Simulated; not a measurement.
Isolated molecules relaxed with PBE0-D4/def2-TZVP; ΔE leaves out vibrations. CCSD(T)/CBS is the MP2 limit (def2-TZVPP, def2-QZVPP) plus CCSD(T) − MP2 in def2-TZVPP, frozen cores. This one scheme is used for every species. Double bonds are as drawn, so ΔE can hold a change between cis and trans. DFT in def2-TZVPP. HSE06 is defined as in plane-wave codes. Each species was taken in one conformer, which may not be the lowest.

Consider the substitution at a C–F bond: `F/C=C\S` + NH₃ → `N/C=C\S` + H–F.

(1) Is it downhill or uphill in electronic energy at CCSD(T)/CBS, and by how much? (Estimate.)

(2) What do these levels give: r2SCANh-D4, BHLYP-D4, B2PLYP, revPBE, PBE0, HSE06, BHLYP, SCS-MP2/def2-TZVPP, CCSD(T)/def2-TZVPP, HF/def2-QZVPP, HF/CBS(def2), MP2/CBS(def2)? (Best estimate.)

(3) What do rigid-rotor, harmonic-oscillator terms from PBE0-D4/def2-TZVP frequencies (298.15 K, 1 bar) make of the CCSD(T)/CBS value? (Estimate.)

Largest T1 diagnostic among the species: 0.013.

## Answers

(1) The program gave: Downhill: ΔE = -0.43 eV.

(2) The program gave: r2SCANh-D4 -0.39, BHLYP-D4 -0.39, B2PLYP -0.37, revPBE -0.32, PBE0 -0.42, HSE06 -0.42, BHLYP -0.35, SCS-MP2/def2-TZVPP -0.42, CCSD(T)/def2-TZVPP -0.39, HF/def2-QZVPP -0.30, HF/CBS(def2) -0.30, MP2/CBS(def2) -0.55 eV.

(3) Computed: ΔZPE = 0.00 eV, ΔH = -0.43 eV, ΔS = -11 J/(mol·K), ΔG = -0.40 eV.

From r2SCAN to r2SCAN0 (25 % exact exchange), in def2-TZVPP and without D4, ΔE moves by −0.06 eV. In def2-TZVPP, CCSD(T) changes the Hartree–Fock value by −0.09 eV (the triples alone add −0.01 eV) and MP2 changes it by −0.21 eV.

Wall times of runs on species here (2 to 9 atoms): PBE0-D4/def2-TZVPP single point (4 runs), 0.15 to 3.2 s each; r2SCANh-D4/def2-TZVPP single point (4 runs), 0.45 to 5.5 s each; MP2/def2-QZVPP single point (2 runs), 12 to 22 s each; PBE0-D4/def2-TZVP vibrational analysis (4 runs), 1.2 s to 2 min each. They ran on 2 threads of various AMD EPYC and Arm Neoverse processors (where recorded). Some hosts were shared, so the times are rough. The program was a development build.
